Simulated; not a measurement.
Input (CCSD(T)/aug-cc-pVDZ):

Input:
```yaml
crystal:
  periodic: [false, false, false]
  atoms:
    - {symbol: C, position_ang: [0.20259228, 0.09912095, 1.44002477]}
    - {symbol: C, position_ang: [-0.00343710, 0.12720683, 0.06465403]}
    - {symbol: H, position_ang: [0.33610835, 1.01027003, 2.01483663]}
    - {symbol: H, position_ang: [0.26267791, -0.84089184, 1.97627442]}
    - {symbol: C, position_ang: [-0.11172426, 1.22219079, -0.78632518]}
    - {symbol: H, position_ang: [-0.00790611, 2.23945213, -0.42186803]}
    - {symbol: H, position_ang: [-0.27739402, 1.08881405, -1.84913382]}
    - {symbol: C, position_ang: [-0.08717194, -1.23676983, -0.61157471]}
    - {symbol: H, position_ang: [-0.49909775, -1.98965260, 0.06786304]}
    - {symbol: H, position_ang: [-0.72089881, -1.19714553, -1.50318625]}
    - {symbol: H, position_ang: [0.90495651, -1.58133872, -0.92545946]}
basis:
  gaussian:
    orbitals: aug-cc-pVDZ
total_charge: -1
magnetization: {spin_polarized: false}
correlation: {method: ccsd_t, electrons: outside_noble_gas}
output: {forces: true}
```

Output:

```
Functional definition: HF
integrals: 0.48 GiB planned
1541 factors; integrals over basis functions are off by at most 7.0e-4 eV
mean field: 0.66 GiB planned
mean field evaluation 1: about -4227.8546 eV, gradient 3.0e1 eV
mean field evaluation 2: about -4227.8549 eV, gradient 3.0e1 eV
mean field evaluation 4: about -4230.7470 eV, gradient 3.6e0 eV
mean field evaluation 8: about -4230.7991 eV, gradient 8.1e-4 eV
mean field evaluation 16: about -4230.7984 eV, gradient 2.3e-1 eV
mean field evaluation 32: about -4226.2115 eV, gradient 5.3e-1 eV
mean field -4230.79908600 eV, -155.4789986719 hartree, gradient 2.8e-6 eV, S^2 0.000000; 0 other end points of the search recorded, 0 dependent functions left out
4 core orbitals not correlated
reference -4230.79908600 eV, -155.4789986719 hartree; 12, 12 occupied and 139, 139 virtual orbitals, 1541 factors
densities: 2.82 GiB planned
second order -16.44730316 eV of doubles, -0.00000000 eV of singles
coupled cluster: 1.44 GiB planned
cycle   1  -17.05636224 eV  change   -6.1e-1 eV  update   9.6e-2
cycle   2  -17.49425881 eV  change   -4.4e-1 eV  update   2.8e-2
cycle   3  -17.59671689 eV  change   -1.0e-1 eV  update   1.4e-2
cycle   4  -17.59667587 eV  change    4.1e-5 eV  update   4.5e-3
cycle   5  -17.59451437 eV  change    2.2e-3 eV  update   2.4e-3
cycle   6  -17.59458454 eV  change   -7.0e-5 eV  update   9.2e-4
cycle   7  -17.59445259 eV  change    1.3e-4 eV  update   3.7e-4
cycle   8  -17.59430975 eV  change    1.4e-4 eV  update   1.7e-4
cycle   9  -17.59431595 eV  change   -6.2e-6 eV  update   7.0e-5
cycle  10  -17.59434523 eV  change   -2.9e-5 eV  update   3.9e-5
cycle  11  -17.59431483 eV  change    3.0e-5 eV  update   2.2e-5
cycle  12  -17.59431688 eV  change   -2.0e-6 eV  update   1.0e-5
cycle  13  -17.59431992 eV  change   -3.0e-6 eV  update   4.8e-6
cycle  14  -17.59432118 eV  change   -1.3e-6 eV  update   2.0e-6
cycle  15  -17.59432268 eV  change   -1.5e-6 eV  update   1.1e-6
perturbative correction -0.71878851 eV, -0.0264149906 hartree
the calculation of the forces begins
Total energy: -4249.11219719 eV, -156.1519930951 hartree
Atom 0 at     0.202592     0.099121     1.440025 Å, force     0.097064     0.060296     0.555779 eV/Å
Atom 1 at    -0.003437     0.127207     0.064654 Å, force    -0.087490    -0.561873    -0.271082 eV/Å
Atom 2 at     0.336108     1.010270     2.014837 Å, force     0.060382     0.450904     0.278727 eV/Å
Atom 3 at     0.262678    -0.840892     1.976274 Å, force     0.022750    -0.472065     0.263998 eV/Å
Atom 4 at    -0.111724     1.222191    -0.786325 Å, force    -0.022374     0.487054    -0.290216 eV/Å
Atom 5 at    -0.007906     2.239452    -0.421868 Å, force     0.047133     0.498242     0.184885 eV/Å
Atom 6 at    -0.277394     1.088814    -1.849134 Å, force    -0.089215    -0.072007    -0.529068 eV/Å
Atom 7 at    -0.087172    -1.236770    -0.611575 Å, force     0.026284     0.023246     0.008015 eV/Å
Atom 8 at    -0.499098    -1.989653     0.067863 Å, force    -0.193345    -0.326748     0.309237 eV/Å
Atom 9 at    -0.720899    -1.197146    -1.503186 Å, force    -0.292332     0.026939    -0.391906 eV/Å
Atom 10 at     0.904957    -1.581339    -0.925459 Å, force     0.431141    -0.113986    -0.118368 eV/Å
Dipole moment:    -0.019446    -0.489704    -0.244283 e Å
```
